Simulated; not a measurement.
## Volume per atom (Å³) in related cells

A. Cu (fcc, Fm-3m)
B. Ag (fcc, Fm-3m)
C. Au (fcc, Fm-3m)

Plane-wave PAW calculations with the program, its PAW set soft_1. Each column's cells are at rest at that level. Cells are local rest points, mostly with their start's symmetry.

| cell | PBE | r2SCAN (own geometry) |
|---|---|---|
| A | 11.95 | 11.46 |
| B | 17.85 | 17.29 |
| C | 17.98 | 17.54 |

With PBE the value is lowest for A and highest for C. With r2SCAN (own geometry) the value is lowest for A and highest for C.
